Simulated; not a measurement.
# Cohesive energy of tetragonal perovskite KNbO₃ (high-temperature phase) at several levels of theory

No measured value is used here.

```
level (code)         value (eV/atom)  cell (Å³/atom)
-------------------  ---------------  --------------
LDA                     ___           12.42
PBE                    5.97           13.48
PBE-D3(BJ)             6.20           13.05
r²SCAN                 5.94           12.99
HSE06                  5.63           12.98
```

Question: Fill in the missing entries.

Answer: 
- LDA, value (eV/atom): 7.07

Free atoms are spin-polarised, in the lowest state found; at levels without +SOC their spin–orbit coupling is left out.  LDA, PBE, PBE-D3(BJ), r²SCAN, HSE06: the relaxation could not lower the start's symmetry, so the cell can be a saddle point above a distorted one. PBE, PBE-D3(BJ): the free Nb atom was set to a moment of 3 μB, against 5 μB at LDA and r²SCAN; the real atom's ground state is a sextet (5 μB). HSE06: the free atom's electronic state is in doubt. Each level is taken at its own relaxed cell. Cutoffs and k meshes differ between the levels. The program's density-functional and Hartree–Fock values are scalar-relativistic unless marked +SOC, with PAW data made under PBE.
